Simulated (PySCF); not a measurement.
An unknown is described by computed data only.

Elements present: C, F, H and S. Monoisotopic mass: 108.0409 u.

- 13C NMR: chemical shifts (computed TMS as zero) by class: 89.5 (1 C), 36.3 (1 C), 28.6 (1 C), 16.8 (1 C) ppm [GIAO KT3/pcSseg-2]
- NMR, other nuclei: isotropic shieldings of nuclei other than C and H, by class: 373 (1 F), 443 (1 S) ppm [GIAO KT3/pcSseg-2]
- Rotational structure: rotational constants A, B, C: 4.779, 1.422, 1.227 GHz [PBE0-D3(BJ)/def2-SVP]
- 1H NMR: chemical shifts (computed TMS as zero) by class: 5.61 (2 H), 2.58 (2 H), 1.65 (2 H), 1.00 (3 H) ppm [GIAO KT3/pcSseg-2]
- Dipole: 1.80 D [KT3/pcSseg-2]

The electronic properties come from PySCF, for the isolated species, density fitting. Levels stand in brackets. Isolated species at its PBE0-D3(BJ)/def2-SVP geometry (one conformer only). NMR values are class means; diastereotopic atoms form classes of their own.

Q: Which formula fits the mass and the elements?

A: C4H9FS (calculated 108.0409). No other formula that holds each of these elements comes within 0.0003 u with a fitting electron parity and a possible valence count.

Q: What is the compound? Reason from the data.

A: Numbering: `[CH3:1][CH2:2][CH2:3][S:4][CH2:5][F:6]`. Its formula, C4H9FS, gives 0 degrees of unsaturation, so no ring and no π bond. 4 carbons fall into 4 classes; from least to most shielded: sp3 C–F carbon [C5] (89.5 ppm), sp3 carbon bound to sulfur [C3] (36.3 ppm), chain CH2 carbon [C2] (28.6 ppm), methyl carbon [C1] (16.8 ppm). Hydrogen classes from least to most shielded: 2 H on an sp3 C–F carbon, C5 (5.61 ppm, a mean of values up to 0.6 ppm apart in this geometry), 2 H on an sp3 carbon bound to sulfur, C3 (2.58 ppm, a mean of values up to 0.8 ppm apart in this geometry), 2 H on a chain CH2 carbon, C2 (1.65 ppm), 3 H on a methyl carbon, C1 (1.00 ppm). The other shieldings belong to: 373 ppm, alkyl fluorine [F6]; 443 ppm, sulfide sulfur [S4]. The optimised geometry has point group C1 and is an asymmetric top. Structure: `CCCSCF`. The assignments are read from this structure; whether some other isomer fits the data as well wasn't checked.

Conformer computed: `[CH3:1][CH2:2][CH2:3][S:4][CH2:5][F:6]`: C1–C2–C3–S4 179°, C2–C3–S4–C5 80°, C3–S4–C5–F6 68°.

Wall times with 15 atoms in the input: PBE0-D3(BJ)/def2-SVP geometry optimisation, 61 s; KT3/pcSseg-2 NMR shielding, 83 s. They ran on one thread (processor not recorded). The times give a sense of scale, and aren't a controlled comparison.
